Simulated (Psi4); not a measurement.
# CH3AlO (Al(CO)H3): FNO-CCSD(T)/cc-pVDZ (occ tolerance 3e-05, sweep point 4)

Aim: the energy change on altering one bond length of CH3AlO (Al(CO)H3) at FNO-CCSD(T)/cc-pVDZ (occ tolerance 3e-05, sweep point 4), from 2 runs. 

The calculation is run with Psi4 1.11.

## 1. The structure to begin with

The species is CH3AlO (6 atoms), meant as a singlet with charge 0. SMILES: `[H][Al]([H])([H])<-[C-]#[O+]`. The shape comes from GFN2-xTB, which is rough for such elements, and wasn't checked as a minimum.

Bond lengths: Al1–C2 2.094 Å, C2–O3 1.126 Å, Al1–H4 1.577 Å, Al1–H5 1.545 Å, Al1–H6 1.577 Å. Angles: Al1–C2–O3 141.2°, C2–Al1–H4 78.4°, C2–Al1–H5 133.6°, C2–Al1–H6 78.3°, H4–Al1–H5 118.1°, H4–Al1–H6 119.8°, H5–Al1–H6 118.1°.

## 2. A single-point energy at FNO-CCSD(T)/cc-pVDZ (occ tolerance 3e-05, sweep point 4)

run.py

```python
import psi4

psi4.set_memory('1600 MB')
psi4.set_num_threads(1)
psi4.set_output_file('psi4.out', False)

geom = psi4.geometry("""
Al    -0.199510    -0.012510    -0.765670
C      0.178800     0.454460     1.239830
O      0.582630    -0.003390     2.185370
H      1.364860    -0.193790    -0.688020
H     -0.782320     0.784950    -1.953560
H     -1.144460    -1.029730    -0.017950
symmetry c1
""")

psi4.set_options({
    'puream': True,
    'scf_type': 'pk',
    'num_frozen_docc': 7,
    'occ_tolerance': 3e-05,
})

e = psi4.energy("fno-ccsd(t)/cc-pVDZ", molecule=geom)
print(f'total energy {e:.8f} hartree = {e * 27.211386:.5f} eV')
```

The run is started by

```
python run.py
```

psi4.out:

```text
[...]
  Running in c1 symmetry.
[...]
  Nuclear repulsion =   81.517240259074100
[...]
  Multiplicity = 1
[...]
  Nalpha       = 15
  Nbeta        = 15
[...]
    Number of basis functions: 61
[...]
   @RHF iter   1:  -356.31592638688113   -1.03208e+00   4.45129e-03 DIIS/ADIIS
[...]
   @RHF iter  12:  -356.36372808889416   -7.04858e-12   6.55523e-09 DIIS
[...]
    Orbital Energies [Eh]
    ---------------------
    Doubly Occupied:
       1A    -58.460395     2A    -20.713079     3A    -11.422834
       4A     -4.879709     5A     -3.195045     6A     -3.192755
       7A     -3.192054     8A     -1.566655     9A     -0.849964
      10A     -0.710794    11A     -0.679580    12A     -0.668763
      13A     -0.515443    14A     -0.428898    15A     -0.413118
[...]
  @RHF Final Energy:  -356.36372808889416
   => Energetics <=
    Nuclear Repulsion Energy =             81.5172402590741001
    One-Electron Energy =                -653.9837661500210970
    Two-Electron Energy =                 216.1027978020528337
    Total Energy =                       -356.3637280888941632
[...]
 Multipole Moments:
 ------------------------------------------------------------------------------------
     Multipole            Electronic (a.u.)      Nuclear  (a.u.)        Total (a.u.)
 ------------------------------------------------------------------------------------
 L = 1.  Multiply by 2.5417464519 to convert [e a0] to [Debye]
 Dipole X            :          0.5112614           -0.5186576           -0.0073962
 Dipole Y            :          1.0203239           -0.5500844            0.4702395
 Dipole Z            :          3.1957378           -2.6358589            0.5598789
 Magnitude           :                                                    0.7311937
[...]
      * MP2 total energy:                   -356.741135083183
[...]
      * MP2 total energy:                   -356.741135083183
[...]
      * MP3 total energy:                   -356.756134373258
[...]
      * CCSD total energy:                  -356.769613159238
[...]
      * CCSD(T) total energy                -356.783239621432
[...]
```

On the terminal:

```text
total energy -356.78323962 hartree = -9708.56645 eV
```

Run time: 5.1 s. Hardware: 1 thread of AMD EPYC 9R45 (Zen 5), shared host; peak memory 0.3 GiB.

## 3. The distorted shape

job.py

```python
import psi4

psi4.set_memory(1600000000)
psi4.set_num_threads(1)
psi4.set_output_file('psi4.out', False)

molecule = psi4.geometry("""
0 1
Al    -0.388662    -0.245991    -1.768403
C      0.178800     0.454460     1.239830
O      0.582630    -0.003390     2.185370
H      1.175708    -0.427271    -1.690753
H     -0.971472     0.551469    -2.956293
H     -1.333612    -1.263211    -1.020683
symmetry c1
""")

psi4.set_options({
    'basis': 'cc-pVDZ',
    'puream': True,
    'scf_type': 'pk',
    'num_frozen_docc': 7,
    'occ_tolerance': 3e-05,
})

E, wfn = psi4.energy("fno-ccsd(t)", return_wfn=True)
print(f'fno-ccsd(t) energy: {E:.10f} Eh')
```

The run is started by

```
python job.py
```

psi4.out:

```text
[...]
  Running in c1 symmetry.
[...]
  Nuclear repulsion =   68.607174183529537
[...]
  Multiplicity = 1
[...]
  Nalpha       = 15
  Nbeta        = 15
[...]
    Number of basis functions: 61
[...]
   @RHF iter   1:  -356.33612664036491   -1.36858e+00   4.55665e-03 DIIS/ADIIS
[...]
   @RHF iter  11:  -356.37955804215829   -2.21689e-12   5.17151e-09 DIIS
[...]
    Orbital Energies [Eh]
    ---------------------
    Doubly Occupied:
       1A    -58.472551     2A    -20.690521     3A    -11.390192
       4A     -4.890018     5A     -3.204879     6A     -3.202212
       7A     -3.201920     8A     -1.544117     9A     -0.821105
      10A     -0.654585    11A     -0.654069    12A     -0.595902
      13A     -0.553382    14A     -0.426974    15A     -0.426235
[...]
  @RHF Final Energy:  -356.37955804215829
   => Energetics <=
    Nuclear Repulsion Energy =             68.6071741835295370
    One-Electron Energy =                -628.5161420241533961
    Two-Electron Energy =                 203.5294097984655934
    Total Energy =                       -356.3795580421582372
[...]
 Multipole Moments:
 ------------------------------------------------------------------------------------
     Multipole            Electronic (a.u.)      Nuclear  (a.u.)        Total (a.u.)
 ------------------------------------------------------------------------------------
 L = 1.  Multiply by 2.5417464519 to convert [e a0] to [Debye]
 Dipole X            :          0.6649618           -0.6902837           -0.0253219
 Dipole Y            :          1.1135777           -0.7619321            0.3516456
 Dipole Z            :          3.8892255           -3.5456834            0.3435421
 Magnitude           :                                                    0.4922570
[...]
      * MP2 total energy:                   -356.746714395989
[...]
      * MP2 total energy:                   -356.746714395989
[...]
      * MP3 total energy:                   -356.763705308996
[...]
      * CCSD total energy:                  -356.777788338105
[...]
      * CCSD(T) total energy                -356.789969897071
[...]
```

The script printed:

```text
fno-ccsd(t) energy: -356.7899698971 Eh
```

It took 4.8 s on 1 thread of AMD EPYC 9R45 (Zen 5), shared host; peak memory 0.32 GiB.

## 4. What came out

Level: FNO-CCSD(T)/cc-pVDZ (occ tolerance 3e-05, sweep point 4), 7 core orbitals frozen.

| quantity | value |
| --- | --- |
| first shape: total energy | -356.78324 Eh |
| first shape: HOMO energy (Hartree–Fock orbitals) | -11.24 eV |
| first shape: LUMO energy (Hartree–Fock orbitals) | 2.22 eV |
| first shape: HOMO–LUMO gap (Hartree–Fock orbitals) | 13.46 eV |
| first shape: correlation energy (7 core orbitals frozen) | -419.5 mEh |
| first shape: (T) correction | -13.63 mEh |
| first shape: T1 diagnostic | 0.018 |
| distorted shape: total energy | -356.78997 Eh |
| distorted shape: HOMO energy (Hartree–Fock orbitals) | -11.60 eV |
| distorted shape: LUMO energy (Hartree–Fock orbitals) | 1.33 eV |
| distorted shape: HOMO–LUMO gap (Hartree–Fock orbitals) | 12.93 eV |
| distorted shape: correlation energy (7 core orbitals frozen) | -410.4 mEh |
| distorted shape: (T) correction | -12.18 mEh |
| distorted shape: T1 diagnostic | 0.016 |
| energy change with the Al1–C2 bond stretched from 2.094 to 3.140 Å | -0.183 eV |

In words: With the Al1–C2 bond stretched from 2.094 to 3.140 Å the energy falls by 0.18 eV (4.2 kcal/mol). The first shape isn't relaxed at this level, so the change isn't measured from a minimum. The triples (first shape) make up 3.2 % of the correlation energy. The triples (distorted shape) make up 3.0 % of the correlation energy.
